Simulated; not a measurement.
Program: an electronic-structure code.

Input file:

```yaml
crystal:
  periodic: [false, false, false]
  atoms:
    - { symbol: B, position_ang: [0.0, 0.0, -0.016479] }
    - { symbol: F, position_ang: [0.0, 0.0, 1.29604] }
    - { symbol: H, position_ang: [1.048431, 0.0, -0.57478] }
    - { symbol: H, position_ang: [-1.048431, 0.0, -0.57478] }
basis:
  gaussian: { orbitals: "6-31G*" }
hamiltonian:
  xc: { name: BHLYP }
md:
  timestep: 0.5
  n_steps: 25
  ensemble: nvt_langevin
  temperature: 700.0
  initial_velocities: maxwell_boltzmann
  seed: 41606
  friction: 0.02
  masses: [{ species: B, mass: 0.0 }]
```

Launched with:

```bash
$ dft run input.yaml --threads 1 --pin off --max-ram 2048MiB --backend cpu --events-out ev --progress --plain --runs-dir out
```

What does the program answer?

The program refused the input.

```
Error: invalid value for `md.masses[].mass`: must be finite and > 0; got 0 u
```

The BHLYP/6-31G* dynamics run behind this (4 atoms in its input) lasted 0.02 s of wall time on one thread of Intel Xeon 6975P-C (Granite Rapids). The host was shared with other jobs. The program was a development build.
